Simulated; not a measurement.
Input:

Input:
```yaml
crystal:
  periodic: [false, false, false]
  atoms:
    - {symbol: N, position_ang: [-0.00063421, 0.00096609, 0.34015201]}
    - {symbol: C, position_ang: [-0.00079430, 1.43277720, -0.10735190]}
    - {symbol: C, position_ang: [1.24176433, -0.71596738, -0.09893236]}
    - {symbol: C, position_ang: [-1.24039234, -0.71768981, -0.10355541]}
    - {symbol: H, position_ang: [0.00121791, 1.45064790, -1.19438303]}
    - {symbol: H, position_ang: [0.89006992, 1.92223033, 0.27736210]}
    - {symbol: H, position_ang: [-0.89376383, 1.92099248, 0.27403969]}
    - {symbol: H, position_ang: [1.26194830, -0.72952092, -1.18584036]}
    - {symbol: H, position_ang: [1.21818719, -1.73118392, 0.28835021]}
    - {symbol: H, position_ang: [2.10904024, -0.18572320, 0.28562181]}
    - {symbol: H, position_ang: [-1.25650860, -0.73126855, -1.19053101]}
    - {symbol: H, position_ang: [-2.10982976, -0.18865079, 0.27776411]}
    - {symbol: H, position_ang: [-1.21684906, -1.73287366, 0.28381492]}
    - {symbol: H, position_ang: [-0.00253901, 0.00386768, 1.36177551]}
basis:
  gaussian:
    orbitals: cc-pVTZ
hamiltonian:
  xc: pbe
total_charge: 1
magnetization: {spin_polarized: false}
correlation: {method: rpa, electrons: outside_noble_gas}
```

Task: Which total energy does the run end on?

Result: -174.94253 Eh (RPA@PBE/cc-pVTZ). The basis has 260 functions.

It need not be the lowest isomer of its formula.
